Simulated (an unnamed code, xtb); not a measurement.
**C2HF2+: which of two isomers lies lower**

Structure a: the triplet with the links of `F/[C+]=C/F`. Structure b: `F[C+]=CF`, a singlet. Both are isolated ions in the gas phase, relaxed with r2SCAN-D4/def2-TZVP.

a (Å):

```yaml
atoms:
  - { symbol: C, position_ang: [-0.4228, -0.3695, 0.0221] }
  - { symbol: C, position_ang: [-0.2348, 0.3290, -1.1923] }
  - { symbol: F, position_ang: [0.3360, -0.2796, -2.1452] }
  - { symbol: F, position_ang: [-0.9657, 0.0971, 1.0409] }
  - { symbol: H, position_ang: [-0.5533, 1.3635, -1.3567] }
```

b (Å):

```json
{"atom": "C", "x (Å)": "-0.5395", "y (Å)": "-0.0174", "z (Å)": "-0.0064"}
{"atom": "C", "x (Å)": "-0.2280", "y (Å)": "0.3310", "z (Å)": "-1.2147"}
{"atom": "F", "x (Å)": "0.3613", "y (Å)": "-0.3726", "z (Å)": "-2.1209"}
{"atom": "F", "x (Å)": "-0.9026", "y (Å)": "-0.1731", "z (Å)": "1.1386"}
{"atom": "H", "x (Å)": "-0.5317", "y (Å)": "1.3726", "z (Å)": "-1.4279"}
```

**Question.** Estimate which is lower in electronic energy at CCSD(T)/def2-TZVPP, and by roughly how much.

**Answer.** The CCSD(T)/def2-TZVPP calculation puts structure b lower, by 31.3 kJ/mol.

How the difference moves with the method:

| level | geometry | E(b) − E(a) (kJ/mol) | departure from the last row (kJ/mol) | job, with rough time for the two |
| --- | --- | --- | --- | --- |
| r2SCAN-D4/def2-TZVP | r2SCAN-D4/def2-TZVP | +2.5 | +33.8 | optimisation, 87 s |
| HF/def2-TZVPP | r2SCAN-D4/def2-TZVP | +66.0 | +97.3 | part of the CCSD(T) run |
| MP2/def2-TZVPP | r2SCAN-D4/def2-TZVP | −32.5 | −1.2 | part of the CCSD(T) run |
| CCSD(T)/def2-TZVPP | r2SCAN-D4/def2-TZVP | −31.3 |  | single point, 2.3 min |

As drawn, both hold the same kinds of bond in the same numbers.

r2SCAN-D4/def2-TZVP, HF/def2-TZVPP put the two in the other order. The largest departure from CCSD(T)/def2-TZVPP is that of HF/def2-TZVPP, 97.3 kJ/mol. Levels run at GFN2-xTB geometries aren't shown.

With harmonic frequencies from r2SCAN-D4/def2-TZVP (ideal gas, rigid rotor, one conformer each, 298.15 K, 1 atm): on the last row, ΔE + ΔZPE = −33.6, ΔH = −32.4, ΔG = −33.0 kJ/mol.

Open shells are spin-unrestricted. The correlated steps freeze 4 core orbitals. ΔG holds the spin degeneracy. Run with the unnamed code; the last row on 2 threads of Arm Neoverse N1 on a shared host.

Run times: 10 timed runs behind this (inputs of 5 atoms) needed 0.1 s to 1.9 min of wall time each (median 26 s), on 2 threads of Arm Neoverse N1. The machines were shared, and the unnamed code was a development build.
